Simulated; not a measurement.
Geometry (Å), basis def2-TZVPD:
```xyz
3

S     -1.55176     0.11466     0.05605
C     -0.00601    -0.19562    -0.38176
S      1.55401    -0.04130     0.08711
```

Output of a run of the program:

```
WARN dft: RAYON_NUM_THREADS=1 ignored (pool sized by the plan → 1); use --threads N
Functional definition: PBE-QIDH
integrals: 0.12 GiB planned
785 factors; integrals over basis functions are off by at most 6.1e-4 eV
mean field: 0.65 GiB planned
mean field evaluation 1: about -22688.9005 eV, gradient 1.2e1 eV
mean field evaluation 2: about -22689.0201 eV, gradient 1.2e1 eV
mean field evaluation 4: about -22690.1391 eV, gradient 2.2e0 eV
mean field evaluation 8: about -22690.2188 eV, gradient 1.8e-1 eV
mean field evaluation 16: about -22690.2200 eV, gradient 2.1e-3 eV
mean field evaluation 32: about -22690.2127 eV, gradient 6.9e-1 eV
mean field -22690.22002619 eV, -833.8502059790 hartree, gradient 3.6e-6 eV, S^2 0.769706; 2 other end points of the search recorded, 0 dependent functions left out
11 core orbitals not correlated
reference -22690.22004150 eV, -833.8502065417 hartree; 9, 8 occupied and 109, 110 virtual orbitals, 785 factors
second order -15.23075845 eV of doubles, -0.00000000 eV of singles
Total energy: -22695.29696099 eV, -834.0367798915 hartree
```

### Question
Write an input that produces this run.

### Answer
This is not unique; one that fits is 
Input:
```yaml
crystal:
  periodic: [false, false, false]
  atoms:
    - {symbol: S, position_ang: [-1.55175709, 0.11465571, 0.05605209]}
    - {symbol: C, position_ang: [-0.00600553, -0.19561927, -0.38176004]}
    - {symbol: S, position_ang: [1.55400916, -0.04129848, 0.08710793]}
basis:
  gaussian:
    orbitals: def2-TZVPD
hamiltonian:
  xc: {name: PBE-QIDH}
total_charge: -1
magnetization: {spin_polarized: true, initial_magnetization: 1}
correlation: {electrons: outside_noble_gas}
```
